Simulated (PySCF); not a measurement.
# UB3LYP/SBKJC (core potential) run of [AlH3]− (SMILES [AlH3-])

What is the energy change on altering one bond length of [AlH3]− at UB3LYP/SBKJC (core potential)? The job is set up through a Python script.

The calculation is run with PySCF 2.14.0.

8 further runs of the same task are left out: 8 set aside as unsound or not needed.

## 1. The system as given

The species is [AlH3]− (4 atoms), meant as a doublet with charge -1. SMILES: `[AlH3-]`. The shape comes from GFN2-xTB, which is rough for such elements, and wasn't checked as a minimum.

Bond lengths: Al1–H2 1.684 Å, Al1–H3 1.685 Å, Al1–H4 1.685 Å. Angles: H2–Al1–H3 101.1°, H2–Al1–H4 101.1°, H3–Al1–H4 101.1°.

## 2. A single-point energy at UB3LYP/SBKJC (core potential)

Contents of run.py:

```python
from pyscf import gto, dft

mol = gto.M(
    atom=[
    ('Al', (-0.161060, 0.455350, -0.307260)),
    ('H', (0.471920, 0.754070, 1.224440)),
    ('H', (-1.350110, -0.683860, 0.050500)),
    ('H', (1.039250, -0.525560, -0.967690)),
],
    charge=-1,
    spin=1,
    ecp={'Al': 'sbkjc'},
    max_memory=1860,
    basis='sbkjc',
    verbose=3,
)

myscf = dft.UKS(mol)
myscf.xc = 'b3lyp'
myscf.conv_tol = 1e-10
myscf.grids.level = 5
myscf.kernel()
if not myscf.converged:
    myscf = myscf.newton().run(myscf.mo_coeff, myscf.mo_occ)

energy = myscf.e_tot
print('Final energy', energy)
```

On the command line:

```bash
$ OMP_NUM_THREADS=1 python run.py
```

Output:

```text
converged SCF energy = -3.75258126532827  <S^2> = 0.75078127  2S+1 = 2.0007811
Final energy -3.7525812653282724
```

It took 2.4 s on 1 thread of Arm Neoverse V1, shared host; peak memory 0.17 GiB.

## 3. The distorted shape, same level

Contents of input.py:

```python
from pyscf import gto, dft

molecule = gto.M(
    atom='''
Al     0.819155     1.936909    -0.918679
H      2.015314     2.501408     1.975814
H     -2.551338    -1.292308     0.095431
H      3.087412     0.083258    -2.166711
''',
    ecp={'Al': 'sbkjc'},
    max_memory=1860,
    verbose=4,
    unit='bohr',
    charge=-1,
    spin=1,
    basis='sbkjc',
)

myscf = dft.UKS(molecule, xc='b3lyp')
myscf.conv_tol = 1e-10
myscf.grids.level = 5
myscf.kernel()
if not myscf.converged:
    myscf = myscf.newton().run(myscf.mo_coeff, myscf.mo_occ)

energy = myscf.e_tot
print('E = %.10f Eh' % energy)
```

On the command line:

```bash
$ OMP_NUM_THREADS=1 python input.py
```

Output:

```text
PySCF version 2.14.0

[INPUT] num. atoms = 4
[INPUT] num. electrons = 7
[INPUT] charge = -1
[INPUT] spin (= nelec alpha-beta = 2S) = 1
[INPUT] symmetry False subgroup None
[INPUT] Mole.unit = bohr
[INPUT] Symbol           X                Y                Z      unit          X                Y                Z       unit  Magmom
[INPUT]  1 Al     0.433478158211   1.024968102426  -0.486143990951 AA    0.819155000000   1.936909000000  -0.918679000000 Bohr   0.0
[INPUT]  2 H      1.066458241648   1.323688108813   1.045555741817 AA    2.015314000000   2.501408000000   1.975814000000 Bohr   0.0
[INPUT]  3 H     -1.350109926954  -0.683859943090   0.050499910415 AA   -2.551338000000  -1.292308000000   0.095431000000 Bohr   0.0
[INPUT]  4 H      1.633788071121   0.044058236227  -1.146574083850 AA    3.087412000000   0.083258000000  -2.166711000000 Bohr   0.0

nuclear repulsion = 3.03748607571416
number of shells = 10
number of NR pGTOs = 25
number of NR cGTOs = 14
basis = sbkjc
ecp = {'Al': 'sbkjc'}

[... 79 lines left out ...]
converged SCF energy = -3.70879287842911  <S^2> = 0.75215677  2S+1 = 2.0021556
E = -3.7087928784 Eh
```

It took 2.8 s on 1 thread of Arm Neoverse V1, shared host; peak memory 0.18 GiB.

## 4. What came out

At UB3LYP/SBKJC (core potential):

| quantity | value |
| --- | --- |
| first shape: total energy | -3.75258 Eh |
| first shape: HOMO energy (highest over α and β) | 0.76 eV |
| first shape: LUMO energy (lowest over α and β) | 3.17 eV |
| first shape: ⟨S²⟩ | 0.751 |
| distorted shape: total energy | -3.70879 Eh |
| distorted shape: HOMO energy (highest over α and β) | 0.25 eV |
| distorted shape: LUMO energy (lowest over α and β) | 2.57 eV |
| distorted shape: ⟨S²⟩ | 0.752 |
| energy change with the Al1–H3 bond stretched from 1.685 to 2.528 Å | 1.192 eV |

What this shows: With the Al1–H3 bond stretched from 1.685 to 2.528 Å the energy rises by 1.19 eV (27 kcal/mol). The first shape isn't relaxed at this level, so the change isn't measured from a minimum. Mulliken charges (first shape) run from -0.34 on Al1 to -0.22 on H2. The HOMO (first shape) lies at positive energy, 0.76 eV; only total energies tell whether the electron is bound. The HOMO (distorted shape) lies at positive energy, 0.25 eV; only total energies tell whether the electron is bound.
